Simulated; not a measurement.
## CdIn: from a trial structure to a relaxed crystal

Computed with DFT PBE, scalar-relativistic, plane waves, PAW. Cutoff 420 eV, Γ-centred k mesh, Gaussian smearing, no spin polarisation in the final step.

This is the end of a relaxation of cell and atoms.

```
CELL_PARAMETERS angstrom
1.82446 -5.96616 0.00000
1.82446 5.96616 0.00000
0.00000 0.00000 4.77882
ATOMIC_POSITIONS crystal
Cd 0.92214 0.07786 0.25000
Cd 0.07786 0.92214 0.75000
In 0.66165 0.33835 0.25000
In 0.33835 0.66165 0.75000
```

Formation energies are uncorrected and refer to the elements' standard structures at the same level.

(1) What space group does it have?

(2) What is its formation energy per atom?

(3) Is it a metal?

Answers

(1) Cmcm (No. 63). Conventional cell: a = 3.649 Å, b = 11.932 Å, c = 4.779 Å. Cd is coordinated by 2 Cd at 3.03 Å, 5 In at 3.11–3.17 Å, 2 In at 3.39 Å and 2 Cd at 3.65 Å; In has 5 Cd at 3.11–3.17 Å, 2 Cd at 3.39 Å and 6 In at 3.65–3.67 Å.

(2) 0.03 eV/atom.

(3) Yes, bands cross the Fermi level on the 12×12×10 mesh.

The final run used a 12×12×10 mesh on its 4-atom cell and 0.10 eV smearing. The k mesh leaves about 4 meV/atom of noise in metals. The cell came from a trial start, so CdIn may not exist in this structure.

Run times: 5 timed runs behind this took 2.9 s to 10 min of wall time each (median 18 s), on one thread (processor not recorded). Of these: PBE single point, 2.9 s; PBE cell relaxation (2 runs), 18 s to 10 min each. This isn't a like-for-like benchmark. The program was a development build.
